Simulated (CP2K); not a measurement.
# AlSiH4Cl (SMILES [SiH3][AlH][Cl]) at B3LYP/6-31G(d) (spherical functions)

Aim: the vertical ionisation energy of AlSiH4Cl at B3LYP/6-31G* (spherical functions), from 2 runs. 

Program for the calculation: CP2K 2026.2.

1 further run of the same task is left out (it didn't finish).

### 1 The molecule

AlSiH4Cl: 7 atoms, total charge 0, spin state singlet. SMILES: `[SiH3][AlH][Cl]`. The coordinates come from a PBE0-D4/def2-TZVP relaxation.

Bond lengths: Si1–Al2 2.446 Å, Al2–Cl3 2.104 Å, Si1–H4 1.490 Å, Si1–H5 1.490 Å, Si1–H6 1.489 Å, Al2–H7 1.581 Å. Angles: Si1–Al2–Cl3 116.2°, Si1–Al2–H7 127.5°, Cl3–Al2–H7 116.3°, Al2–Si1–H4 110.2°, Al2–Si1–H5 110.2°, Al2–Si1–H6 112.2°, H4–Si1–H5 107.8°, H4–Si1–H6 108.2°, H5–Si1–H6 108.1°.

### 2 A single-point energy at B3LYP/6-31G(d) (spherical functions)

Contents of run.inp:

```
&FORCE_EVAL
    METHOD QS
    &DFT
        BASIS_SET_FILE_NAME ./6_31gs.basis
        POTENTIAL_FILE_NAME POTENTIAL
        &QS
            METHOD GAPW
            EPS_DEFAULT 1.0E-10
        &END QS
        &MGRID
            CUTOFF 280
            REL_CUTOFF 50
            NGRIDS 4
        &END MGRID
        &POISSON
            PERIODIC NONE
            POISSON_SOLVER MULTIPOLE
        &END POISSON
        &SCF
            SCF_GUESS ATOMIC
            EPS_SCF 1.0E-07
            MAX_SCF 150
            ADDED_MOS 5
            &DIAGONALIZATION
                ALGORITHM STANDARD
            &END DIAGONALIZATION
            &MIXING
                METHOD DIRECT_P_MIXING
                ALPHA 0.4
            &END MIXING
        &END SCF
        &XC
            &XC_FUNCTIONAL
                &HYB_GGA_XC_B3LYP
                &END HYB_GGA_XC_B3LYP
            &END XC_FUNCTIONAL
            &HF
                FRACTION 0.2
                &SCREENING
                    EPS_SCHWARZ 1.0E-10
                &END SCREENING
                &MEMORY
                    MAX_MEMORY 1050
                &END MEMORY
            &END HF
        &END XC
        &PRINT
            &MOMENTS
                PERIODIC F
                REFERENCE COM
                MAX_MOMENT 1
            &END MOMENTS
            &MO ON
                ENERGIES T
                OCCUPATION_NUMBERS T
                NDIGITS 6
                &EACH
                    QS_SCF 0
                &END EACH
                ADD_LAST NUMERIC
            &END MO
            &LOWDIN ON
            &END LOWDIN
            &HIRSHFELD OFF
            &END HIRSHFELD
        &END PRINT
    &END DFT
    &SUBSYS
        &CELL
            ABC 10.9 10.9 10.5
            PERIODIC NONE
        &END CELL
        &COORD
            Si    -0.861200     0.582500    -0.311200
            Al     1.094800    -0.612400     0.543100
            Cl     1.783400    -2.223100    -0.622900
            H     -2.012700    -0.351800    -0.455300
            H     -0.567600     1.154700    -1.655100
            H     -1.276600     1.696100     0.586300
            H      1.901100    -0.314000     1.869500
        &END COORD
        &TOPOLOGY
            &CENTER_COORDINATES
            &END CENTER_COORDINATES
        &END TOPOLOGY
        &KIND Si
            BASIS_SET 6-31Gs
            POTENTIAL ALL
            LEBEDEV_GRID 194
            RADIAL_GRID 100
        &END KIND
        &KIND Al
            BASIS_SET 6-31Gs
            POTENTIAL ALL
            LEBEDEV_GRID 194
            RADIAL_GRID 100
        &END KIND
        &KIND Cl
            BASIS_SET 6-31Gs
            POTENTIAL ALL
            LEBEDEV_GRID 194
            RADIAL_GRID 100
        &END KIND
        &KIND H
            BASIS_SET 6-31Gs
            POTENTIAL ALL
            LEBEDEV_GRID 194
            RADIAL_GRID 100
        &END KIND
    &END SUBSYS
&END FORCE_EVAL

&GLOBAL
    PROJECT run
    RUN_TYPE ENERGY
    PRINT_LEVEL MEDIUM
&END GLOBAL
```

The run is started by

```bash
$ OMP_NUM_THREADS=1 cp2k.psmp -i run.inp > run.out 2>&1
```

Standard output, shortened:

```text
CP2K| version string:                                       CP2K version 2026.2
[...]
 GLOBAL| Method name                                                        CP2K
[...]
 GLOBAL| Run type                                                         ENERGY
[...]
 DFT| Spin restricted Kohn-Sham (RKS) calculation                            RKS
 DFT| Multiplicity                                                             1
[...]
 DFT| Charge                                                                   0
[...]
 FUNCTIONAL| HYB_GGA_XC_B3LYP:
[...]
 QS| Method:                                                                GAPW
[...]
 QS| Density cutoff [a.u.]:                                                140.0
[...]
 QS| Relative density cutoff [a.u.]:                                        25.0
[...]
                             - Atoms:                                          7
[...]
                             - Spherical basis functions:                     62
[...]
 Number of electrons:                                                         48
[...]
     1 P_Mix/Diag. 0.40E+00    5.4     0.43153020      -994.6469535607 -9.95E+02
[...]
    13 DIIS/Diag.  0.92E-07    1.5     0.00000005      -994.5805676768  4.55E-13
  *** SCF run converged in    13 steps ***
[...]
  Overlap energy of the core charge distribution:               0.00000009480775
  Self energy of the core charge distribution:               -436.08699572088193
  Core Hamiltonian energy:                                   -558.47494975002257
  Hartree energy:                                             110.82094693607121
  Exchange-correlation energy:                                -12.53855601255406
  Hartree-Fock Exchange energy:                               -13.49952703172839
[...]
                     Mulliken Population Analysis
 #  Atom  Element  Kind  Atomic population                           Net charge
       1     Si       1         13.934453                              0.065547
       2     Al       2         12.587491                              0.412509
       3     Cl       3         17.259194                             -0.259194
       4     H        4          1.045731                             -0.045731
       5     H        4          1.046496                             -0.046496
       6     H        4          1.054826                             -0.054826
       7     H        4          1.071809                             -0.071809
 # Total charge                             48.000000                 -0.000000
[...]
  Dipole moment [Debye]
    X= -0.5646188E+00 Y=  0.1199006E+01 Z=  0.8046943E+00  Total=      1.5504654
 ENERGY| Total FORCE_EVAL ( QS ) energy [hartree]           -994.580567676756687
[...]
```

Run time: 25 s. Hardware: 1 thread of Arm Neoverse V2, shared host; peak memory 0.72 GiB.

### 3 The doublet cation, same level

Contents of job.inp:

```
&GLOBAL
   PROJECT job
   RUN_TYPE ENERGY
   PRINT_LEVEL MEDIUM
&END GLOBAL
&FORCE_EVAL
   METHOD Quickstep
   &DFT
      BASIS_SET_FILE_NAME ./6_31gs.basis
      POTENTIAL_FILE_NAME POTENTIAL
      CHARGE 1
      MULTIPLICITY 2
      UKS T
      &QS
         METHOD GAPW
         EPS_DEFAULT 1.0E-10
      &END QS
      &MGRID
         CUTOFF 280
         REL_CUTOFF 50
         NGRIDS 4
      &END MGRID
      ! isolated system
      &POISSON
         PERIODIC NONE
         POISSON_SOLVER MULTIPOLE
      &END POISSON
      ! SCF settings
      &SCF
         SCF_GUESS ATOMIC
         EPS_SCF 1.0E-07
         MAX_SCF 80
         ADDED_MOS 10
         &DIAGONALIZATION
            ALGORITHM STANDARD
         &END DIAGONALIZATION
         &MIXING
            METHOD DIRECT_P_MIXING
            ALPHA 0.4
         &END MIXING
      &END SCF
      ! exchange and correlation
      &XC
         &XC_FUNCTIONAL
            &HYB_GGA_XC_B3LYP
            &END HYB_GGA_XC_B3LYP
         &END XC_FUNCTIONAL
         ! exact exchange
         &HF
            FRACTION 0.2
            &SCREENING
               EPS_SCHWARZ 1.0E-10
            &END SCREENING
            &MEMORY
               MAX_MEMORY 1050
            &END MEMORY
         &END HF
      &END XC
      ! extra output
      &PRINT
         &MOMENTS
            PERIODIC F
            REFERENCE COM
            MAX_MOMENT 1
         &END MOMENTS
         &MO ON
            ENERGIES T
            OCCUPATION_NUMBERS T
            NDIGITS 6
            &EACH
               QS_SCF 0
            &END EACH
            ADD_LAST NUMERIC
         &END MO
         &LOWDIN ON
         &END LOWDIN
         &HIRSHFELD OFF
         &END HIRSHFELD
         &MO_MOLDEN ON
            NDIGITS 8
         &END MO_MOLDEN
      &END PRINT
   &END DFT
   ! structure
   &SUBSYS
      &CELL
         ABC 10.9 10.9 10.5
         PERIODIC NONE
      &END CELL
      &COORD
         UNIT bohr
         Si    -1.6274321     1.1007655    -0.5880828
         Al     2.0688722    -1.1572683     1.0263103
         Cl     3.3701376    -4.2010501    -1.1771104
         H     -3.8034518    -0.6648057    -0.8603923
         H     -1.0726085     2.1820668    -3.1276857
         H     -2.4124244     3.2051645     1.1079464
         H      3.5925583    -0.5933740     3.5328430
      &END COORD
      &TOPOLOGY
         &CENTER_COORDINATES
         &END CENTER_COORDINATES
      &END TOPOLOGY
      &KIND Si
         BASIS_SET 6-31Gs
         POTENTIAL ALL
         LEBEDEV_GRID 194
         RADIAL_GRID 100
      &END KIND
      &KIND Al
         BASIS_SET 6-31Gs
         POTENTIAL ALL
         LEBEDEV_GRID 194
         RADIAL_GRID 100
      &END KIND
      &KIND Cl
         BASIS_SET 6-31Gs
         POTENTIAL ALL
         LEBEDEV_GRID 194
         RADIAL_GRID 100
      &END KIND
      &KIND H
         BASIS_SET 6-31Gs
         POTENTIAL ALL
         LEBEDEV_GRID 194
         RADIAL_GRID 100
      &END KIND
   &END SUBSYS
&END FORCE_EVAL
```

The run is started by

```bash
$ OMP_NUM_THREADS=1 cp2k.psmp job.inp > job.out
```

Standard output, shortened:

```text
CP2K| version string:                                       CP2K version 2026.2
[...]
 GLOBAL| Method name                                                        CP2K
[...]
 GLOBAL| Run type                                                         ENERGY
[...]
 DFT| Spin unrestricted (spin-polarized) Kohn-Sham calculation               UKS
 DFT| Multiplicity                                                             2
[...]
 DFT| Charge                                                                   1
[...]
 FUNCTIONAL| HYB_GGA_XC_B3LYP:
[...]
 QS| Method:                                                                GAPW
[...]
 QS| Density cutoff [a.u.]:                                                140.0
[...]
 QS| Relative density cutoff [a.u.]:                                        25.0
[...]
                             - Atoms:                                          7
[...]
                             - Spherical basis functions:                     62
[...]
 Number of electrons:                                                         24
[...]
     1 P_Mix/Diag. 0.40E+00    6.5     0.22842692      -982.3801441801 -9.82E+02
[...]
    21 DIIS/Diag.  0.11E-06    2.6     0.00000004      -994.2213188334 -1.02E-12
  *** SCF run converged in    21 steps ***
[...]
  Overlap energy of the core charge distribution:               0.00000009480774
  Self energy of the core charge distribution:               -436.08699572088193
  Core Hamiltonian energy:                                   -558.74268853801459
  Hartree energy:                                             111.14429459672625
  Exchange-correlation energy:                                -12.28611915905172
  Hartree-Fock Exchange energy:                               -13.43464679122946
[...]
  Ideal and single determinant S**2 :                    0.750000       0.756746
[...]
  Dipole moment [Debye]
    X= -0.1771220E+01 Y=  0.3294025E+01 Z=  0.1961522E+01  Total=      4.2231962
 ENERGY| Total FORCE_EVAL ( QS ) energy [hartree]           -994.221318833430473
[...]
```

Run time: 60 s. Hardware: 1 thread of Arm Neoverse V2, shared host; peak memory 0.9 GiB.

### 4 Results

Level: B3LYP/6-31G* (spherical functions).

```
                                          quantity          value
                    singlet AlSiH4Cl: total energy  -994.58057 Eh
                   singlet AlSiH4Cl: dipole moment         1.55 D
                     singlet AlSiH4Cl: HOMO energy       -7.55 eV
                     singlet AlSiH4Cl: LUMO energy       -2.10 eV
                   singlet AlSiH4Cl: HOMO–LUMO gap        5.45 eV
                      doublet cation: total energy  -994.22132 Eh
doublet cation: HOMO energy (highest over α and β)      -14.20 eV
 doublet cation: LUMO energy (lowest over α and β)      -11.99 eV
                              doublet cation: ⟨S²⟩          0.757
vertical ionisation energy (to the doublet cation)       9.776 eV
```

In words: The vertical ionisation energy comes to 9.78 eV (225 kcal/mol). −ε(HOMO) before ionisation, 7.55 eV, is 2.23 eV below this ionisation energy.
